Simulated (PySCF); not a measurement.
Identify the unknown among the candidates.

All candidates are C5H12O.

- Rotational structure: rotational constants A, B, C: 7.062, 1.909, 1.620 GHz [PBE0-D3(BJ)/def2-SVP]
- Dipole: 1.01 D [PBE0/def2-SVPD]
- NMR, other nuclei: isotropic shieldings of nuclei other than C and H, by class: 301 (1 O) ppm [GIAO B3LYP/pcSseg-1]
- Couplings: largest of the computed one-bond spin–spin couplings (means over like bonds): 13C–1H +144.5 (×3), 13C–1H +141.0 (×2), 13C–1H +132.1 (×6), 13C–1H +131.2, 13C–13C +40.7, 13C–13C +36.8 (×2), 17O–13C +23.1, 17O–13C +22.7 Hz [B3LYP/pcJ-1, spin–dipole term left out]
- UV, first state: lowest singlet excitation: 6.98 eV (178 nm, f = 0.033) [TDDFT PBE0/def2-SVPD]
- Triplet: lowest triplet excitation (Tamm–Dancoff): 6.80 eV [TDA PBE0/def2-SVPD]
- 13C NMR: chemical shifts (computed TMS as zero) by class: 83.5 (1 C), 60.5 (1 C), 32.9 (1 C), 21.3 (2 C) ppm [GIAO B3LYP/pcSseg-1]
- Polarisability: 69.6 au [PBE0/def2-SVPD]
- Valence photoelectron: vertical ionisation energy: 9.61 eV [ΔSCF PBE0/def2-SVPD]
- 1H NMR: chemical shifts (computed TMS as zero) by class: 3.34 (3 H), 2.82 (2 H), 1.60 (1 H), 0.89 (6 H) ppm [GIAO B3LYP/pcSseg-1]

The electronic properties come from PySCF, for the isolated species, density fitting. Levels stand in brackets. Isolated species at its PBE0-D3(BJ)/def2-SVP geometry (one conformer only). NMR classes are plain means over equivalent atoms (diastereotopic ones count apart unless rotation or inversion swaps them), as if these changed places fast.

Problem. Which candidate is it?
A. `CC(C)[C@H](C)O` (3-methyl-2-butanol)
B. `CCC(C)(C)O` (tert-pentyl-alcohol)
C. `COCC(C)C` (i-BuOMe)

Solution. C. It is `COCC(C)C`. Numbering: `[CH3:1][O:2][CH2:3][CH:4]([CH3:5])[CH3:6]`. Its formula, C5H12O, gives 0 degrees of unsaturation, so no ring and no π bond. 5 carbons fall into 4 classes; from least to most shielded: sp3 carbon bound to oxygen [C3] (83.5 ppm), methoxy carbon [C1] (60.5 ppm), sp3 CH carbon [C4] (32.9 ppm), methyl carbon [C5/C6] (21.3 ppm, 2 C). Hydrogen classes from least to most shielded: 3 H on a methoxy carbon, C1 (3.34 ppm, a mean of values up to 0.6 ppm apart in this geometry), 2 H on an sp3 carbon bound to oxygen, C3 (2.82 ppm, a mean of values up to 0.6 ppm apart in this geometry), 1 H on an sp3 CH carbon, C4 (1.60 ppm), 6 H on 2 methyl carbons, C5/C6 (0.89 ppm, a mean of values up to 1.4 ppm apart in this geometry). The other shieldings belong to: 301 ppm, ether oxygen [O2]. The couplings run between: +144.5 Hz, methoxy carbon [C1] and its hydrogen (with 2 like pairs); +141.0 Hz, sp3 carbon bound to oxygen [C3] and its hydrogen (with 1 like pair); +132.1 Hz, methyl carbon [C5] and its hydrogen (with 5 like pairs); +131.2 Hz, sp3 CH carbon [C4] and its hydrogen; +40.7 Hz, sp3 carbon bound to oxygen [C3] and sp3 CH carbon [C4]; +36.8 Hz, sp3 CH carbon [C4] and methyl carbon [C5] (with 1 like pair); +23.1 Hz, ether oxygen [O2] and methoxy carbon [C1]; +22.7 Hz, ether oxygen [O2] and sp3 carbon bound to oxygen [C3]. The first electron is taken from the HOMO, whose largest Löwdin shares are 0.57 on the ether oxygen, 0.10 on the sp3 carbon bound to oxygen, 0.10 on the methoxy carbon and 0.05 on a methylene hydrogen. The optimised geometry has point group C1 and is an asymmetric top.

The others, at the same levels:
- `CC(C)[C@H](C)O` fails: its computed vertical ionisation energy is 10.01 eV (against 9.61 eV), lowest triplet excitation (Tamm–Dancoff) is 6.59 eV (against 6.80 eV) and rotational constant A is 4.524 GHz (against 7.062 GHz).
- `CCC(C)(C)O` fails: its computed 13C shifts are 70.7 (1 C), 41.4 (1 C), 30.8 (2 C), 9.9 (1 C) ppm, 1H shifts are 1.17 (2 H), 1.13 (6 H), 1.10 (3 H), -0.88 (1 H) ppm and rotational constant A is 4.566 GHz (against 7.062 GHz).

Each candidate is one conformer, not necessarily the lowest. The conformers computed, where there is a choice (atom-mapped SMILES and torsion angles):
- `[CH3:1][O:2][CH2:3][CH:4]([CH3:5])[CH3:6]`: C1–O2–C3–C4 180°, O2–C3–C4–C5 58°
- `[CH3:1][CH:2]([CH3:3])[C@H:4]([CH3:5])[OH:6]`: C1–C2–C4–C5 -174°, H–O6–C4–C2 180°
- `[CH3:1][CH2:2][C:3]([CH3:4])([CH3:5])[OH:6]`: C1–C2–C3–C4 -177°, H–O6–C3–C2 -63°

Wall-clock times with 18 atoms in the input: B3LYP/pcSseg-1 NMR shielding (2 runs), 19 to 32 s each; B3LYP/pcJ-1 indirect spin-spin coupling, 78 s; PBE0-D3(BJ)/def2-SVP geometry optimisation (3 runs), 80 s to 2 min each; TDDFT PBE0/def2-SVPD (2 runs), 93 s to 2.3 min each. They ran on one thread of Arm Neoverse N1 (where recorded). The times give a sense of scale, and aren't a controlled comparison. Some hosts were shared with other jobs, which can slow a run.
